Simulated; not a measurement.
Reactions of C$_{3}$H$_{4}$FNS (`CC(=S)C(=N)F`).

Gas-phase electronic energies from the program, PBE0-D4/def2-TZVP geometries. CBS: MP2 limit from def2 TZ/QZ plus the TZ coupled-cluster correction, frozen cores. This one scheme is used for every species, atoms too. For atomizations the MP2-based limit and the directly extrapolated one differ by several kJ/mol either way, and by 10 to 25 for some Ge, Se and Sn compounds, so smaller differences from it don't rank the levels. Open shells (•) are unrestricted, without spin–orbit coupling. Spin–orbit coupling would lower the free atoms: a little for C, F, S. Each species was taken in one conformer, which may not be the lowest.

```
                                   reaction  CCSD/CBS(def2) (kJ/mol)
`CC(=S)C(=N)F` → 3 C• + F• + 4 H• + N• + S•                     3947
      `CC(=S)C(=N)F` + H₂ → `CC=S` + `N=CF`                      -36
  `CC(=S)C(=N)F` + H–F → `N=C(F)F` + `CC=S`                       42
  `CC(=S)C(=N)F` + H₂O → `N=C(O)F` + `CC=S`                        6
  `CC(=S)C(=N)F` + NH₃ → `CC(N)=S` + `N=CF`                      -28
```

Question: Give the CCSD(T)/CBS values in the same order. (Estimate.)

Answer: the program gave: 4042, -28, 48, 11, -24 kJ/mol.

Largest T1 diagnostic: 0.016, for `CC(N)=S`.

Wall times of runs on species here (2 to 10 atoms): PBE0-D4/def2-TZVP relaxation (10 runs), 0.15 s to 1.9 min each; PBE0-D4/def2-TZVP vibrational analysis (10 runs), 0.15 s to 2.1 min each. They ran on 2 to 4 threads of various AMD EPYC and Arm Neoverse processors (where recorded). Some hosts were shared with other jobs. The program was a development build.
